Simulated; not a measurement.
Results of PBE-D3(BJ) (plane waves, PAW) for spinel ZnGa₂O₄.

Settings: plane-wave cutoff 500 eV, 8×8×8 k mesh, Fermi–Dirac smearing 0.05 eV, scalar-relativistic PAW data made under PBE.

Cell (relaxed at this level):

```cif
data_Ga4O8Zn2
_chemical_formula_sum 'Zn2 Ga4 O8'
_space_group_name_H-M_alt 'P 1'
_space_group_IT_number 1
_cell_length_a 5.93620
_cell_length_b 5.93620
_cell_length_c 5.93620
_cell_angle_alpha 60.000
_cell_angle_beta 60.000
_cell_angle_gamma 60.000
loop_
_space_group_symop_operation_xyz
  'x, y, z'
loop_
_atom_site_label
_atom_site_type_symbol
_atom_site_fract_x
_atom_site_fract_y
_atom_site_fract_z
_atom_site_occupancy
Zn1 Zn 0.50000 0.50000 0.50000 1
Zn2 Zn 0.75000 0.75000 0.75000 1
Ga1 Ga 0.12500 0.12500 0.62500 1
Ga2 Ga 0.12500 0.62500 0.12500 1
Ga3 Ga 0.12500 0.12500 0.12500 1
Ga4 Ga 0.62500 0.12500 0.12500 1
O1 O 0.88635 0.34095 0.88635 1
O2 O 0.36365 0.36365 0.36365 1
O3 O 0.34095 0.88635 0.88635 1
O4 O 0.36365 0.36365 0.90905 1
O5 O 0.88635 0.88635 0.34095 1
O6 O 0.90905 0.36365 0.36365 1
O7 O 0.88635 0.88635 0.88635 1
O8 O 0.36365 0.90905 0.36365 1
```

### Question
Give the computed band gap.

### Answer

* **band gap**: 2.46 eV (on the SCF k mesh)

Spin–orbit coupling is not included.

Static lattice: no zero-point or thermal effects.
